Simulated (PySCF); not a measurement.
# BCl (SMILES [B]Cl): B2PLYP/def2-TZVPPD

Aim: the vertical ionisation energy of BCl at B2PLYP/def2-TZVPPD, from 2 runs. 

The calculation is run with PySCF 2.14.0.

2 further runs of the same task are left out: 2 set aside as unsound or not needed.

## Step 1: The system as given

BCl: 2 atoms, total charge 0, spin state singlet. SMILES: `[B]Cl`. The shape is that of a GFN2-xTB optimisation.

Bond lengths: B1–Cl2 1.579 Å.

## Step 2: A single-point energy at B2PLYP/def2-TZVPPD

The input, run.py:

```python
# BCl
from pyscf import gto, dft, mp

mol = gto.M(
    atom=[
    ('B', (0.000000, 0.000000, 0.000000)),
    ('Cl', (0.000000, 0.000000, 1.578530)),
],
    max_memory=1860,
    verbose=3,
    basis='def2-tzvppd',
)

mf = dft.RKS(mol)
mf.xc = '0.53*HF + 0.47*B88, 0.73*LYP'
mf.grids.level = 5
mf.conv_tol = 1e-10
mf.kernel()
if not mf.converged:
    mf = mf.newton().run(mf.mo_coeff, mf.mo_occ)

pt = mp.MP2(mf, frozen=6).run()
etot = mf.e_tot + 0.27 * pt.e_corr
print('PT2 part  %.8f' % (0.27 * pt.e_corr))
print('E = %.10f Eh' % etot)
```

Started as:

```bash
$ OMP_NUM_THREADS=1 python run.py
```

The log of the run:

```text
converged SCF energy = -484.75216609493
E(RMP2) = -485.077272958191  E_corr = -0.325106863261459
E(SCS-RMP2) = -485.075061323489  E_corr = -0.322895228558777
PT2 part  -0.08777885
E = -484.8399449480 Eh
```

Run time: 6 s. Hardware: 1 thread of Arm Neoverse V1, shared host; peak memory 0.4 GiB.

## Step 3: The doublet cation at the same level

The input, run.py:

```python
from pyscf import gto, dft, mp

molecule = gto.M(
    atom='''
B      0.000000     0.000000     0.000000
Cl     0.000000     0.000000     2.982989
''',
    verbose=4,
    basis='def2-tzvppd',
    max_memory=1860,
    spin=1,
    charge=1,
    unit='bohr',
)

mf = dft.UKS(molecule, xc='0.53*HF + 0.47*B88, 0.73*LYP')
mf.conv_tol = 1e-10
mf.grids.level = 5
mf.kernel()
if not mf.converged:
    mf = mf.newton().run(mf.mo_coeff, mf.mo_occ)

pt = mp.MP2(mf, frozen=6).run()
e_final = mf.e_tot + 0.27 * pt.e_corr
print('PT2 part  %.8f' % (0.27 * pt.e_corr))
print(f'total energy: {e_final:.8f} hartree')
```

Started as:

```bash
$ OMP_NUM_THREADS=1 python run.py
```

The log of the run:

```text
PySCF version 2.14.0

[INPUT] num. atoms = 2
[INPUT] num. electrons = 21
[INPUT] charge = 1
[INPUT] spin (= nelec alpha-beta = 2S) = 1
[INPUT] symmetry False subgroup None
[INPUT] Mole.unit = bohr
[INPUT] Symbol           X                Y                Z      unit          X                Y                Z       unit  Magmom
[INPUT]  1 B      0.000000000000   0.000000000000   0.000000000000 AA    0.000000000000   0.000000000000   0.000000000000 Bohr   0.0
[INPUT]  2 Cl     0.000000000000   0.000000000000   1.578529799225 AA    0.000000000000   0.000000000000   2.982989000000 Bohr   0.0

nuclear repulsion = 28.4949089654705
number of shells = 30
number of NR pGTOs = 124
number of NR cGTOs = 88
basis = def2-tzvppd
ecp = {}

[... 36 lines left out ...]
WARN: HOMO -0.243315399498098 >= LUMO -0.243315399498094
[... 50 lines left out ...]
converged SCF energy = -484.414909999986  <S^2> = 0.75603159  2S+1 = 2.0060225
[... 1 line left out ...]
******** <class 'pyscf.mp.ump2.UMP2'> ********
nocc = (np.int64(5), np.int64(4)), nmo = (82, 82)
frozen orbitals 6
E(UMP2) = -484.701415584483  E_corr = -0.286505584496584
E(SCS-UMP2) = -484.694520363334  E_corr = -0.279610363347857
E_corr(same-spin) = -0.0740726977477421
E_corr(oppo-spin) = -0.212432886748842
PT2 part  -0.07735651
total energy: -484.49226651 hartree
```

Run time: 12 s. Hardware: 1 thread of Arm Neoverse V1, shared host; peak memory 0.41 GiB.

## Step 4: What came out

At B2PLYP/def2-TZVPPD, 6 core orbitals frozen:

| quantity | value |
| --- | --- |
| singlet BCl: total energy | -484.83994 Eh |
| singlet BCl: dipole moment (SCF part) | 2.47 D |
| singlet BCl: HOMO energy (SCF part's orbitals) | -8.07 eV |
| singlet BCl: LUMO energy (SCF part's orbitals) | -0.17 eV |
| singlet BCl: HOMO–LUMO gap (SCF part's orbitals) | 7.89 eV |
| doublet cation: total energy | -484.49227 Eh |
| doublet cation: HOMO energy (SCF part's orbitals) (highest over α and β) | -18.98 eV |
| doublet cation: LUMO energy (SCF part's orbitals) (lowest over α and β) | -10.23 eV |
| doublet cation: ⟨S²⟩ | 0.756 |
| vertical ionisation energy (to the doublet cation) | 9.461 eV |

The vertical ionisation energy comes to 9.46 eV (218 kcal/mol). −ε(HOMO) before ionisation, 8.07 eV, is 1.40 eV below this ionisation energy.
